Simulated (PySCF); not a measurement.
## Löwdin shares of the frontier orbitals

Compound: C₅H₈O.
Z-matrix (Å and degrees, GFN2-xTB geometry), rows numbered from 1:
```
O 
C   1  1.1978
C   2  1.5021  1  125.48
C   3  1.5142  2  111.25  1  -133.47
C   4  1.4986  3  119.56  2   149.27
C   5  1.4984  4   60.02  3  -108.70
H   2  1.1085  1  121.12  3  -179.90
H   3  1.0910  2  109.35  1   -10.54
H   3  1.0952  2  107.27  1   106.79
H   4  1.0836  3  113.76  2   -65.47
H   5  1.0792  4  118.50  6  -108.39
H   5  1.0792  4  118.07  6   107.96
H   6  1.0791  4  118.57  5   108.27
H   6  1.0793  4  117.87  5  -108.09
```

The calculation used TDDFT PBE0/def2-SVPD, vertical, gas phase, core orbitals frozen in the response in PySCF.

Frontier orbitals with the atoms that hold most of them (Löwdin shares over 4%, at most four atoms; ? is withheld):

```json
{"orbital": "HOMO-3", "ε (eV)": "-10.27", "atoms": "C4 25%, C3 20%, O1 11%, H10 10%"}
{"orbital": "HOMO-2", "ε (eV)": "-8.90", "atoms": "C5 34%, C4 25%, C6 15%, O1 8%"}
{"orbital": "HOMO-1", "ε (eV)": "-8.67", "atoms": "?"}
{"orbital": "HOMO", "ε (eV)": "?", "atoms": "?"}
{"orbital": "LUMO", "ε (eV)": "-0.73", "atoms": "C2 42%, O1 35%, C3 8%, H7 6%"}
{"orbital": "LUMO+1", "ε (eV)": "0.82", "atoms": "H10 15%, C4 12%, C5 11%, C2 9%"}
{"orbital": "LUMO+2", "ε (eV)": "1.07", "atoms": "H12 18%, C5 15%, H7 11%, H8 11%"}
```

Give the leading atoms of the HOMO-1.

C6 (bonded to 2 C and 2 H) 36%; C4 (bonded to 3 C and H) 22%; C5 (bonded to 2 C and 2 H) 15%; C3 (bonded to 2 C and 2 H) 7%.

Which atoms hold the HOMO, and with what shares?

O1 (bonded to C) 54%; C2 (bonded to C, O and H) 15%; C3 (bonded to 2 C and 2 H) 11%; H7 (bonded to C) 8%. By element: oxygen 54%, carbon 26% or more, hydrogen 8% or more.

What is the HOMO energy, and the HOMO–LUMO gap?

ε(HOMO) = -7.35 eV; the gap is 6.62 eV (0.2433 hartree).

The HOMO–LUMO gap is 6.62 eV. Where does the response calculation put the lowest singlet, and from which orbitals?

S1 is at 4.28 eV (f = 0.0002), 2.34 eV below the gap, made of HOMO→LUMO (97%). 

Give energy, strength and leading configuration of S1, S2, S3 and S4, and follow the Löwdin shares of the leading atoms from the occupied to the empty orbital.

- S1 (4.28 eV, f 0.0002), HOMO→LUMO (97%): O1 54% → 35%, C2 15% → 42%; low, almost dark, from the terminal oxygen into the C=O bond, the pattern of n→π*
- S2 (6.71 eV, f 0.0039), HOMO-1→LUMO (84%): C6 36% → at most 7%, C4 22% → at most 7%, C2 at most 8% → 42%, O1 at most 8% → 35%
- S3 (7.02 eV, f 0.015), HOMO-2→LUMO (77%): C5 34% → at most 7%, C4 25% → at most 7%, C2 at most 8% → 42%, O1 8% → 35%
- S4 (7.11 eV, f 0.022), HOMO→LUMO+1 (78%): O1 54% → at most 9%, C2 15% → 9%, H10 at most 8% → 15%, C4 at most 8% → 12%

Time: 26 s; peak memory 0.67 GiB. Hardware: one thread, Intel Xeon Platinum 8259CL at 2.50 GHz (x86_64), on a shared host.

One conformer stands for the species.
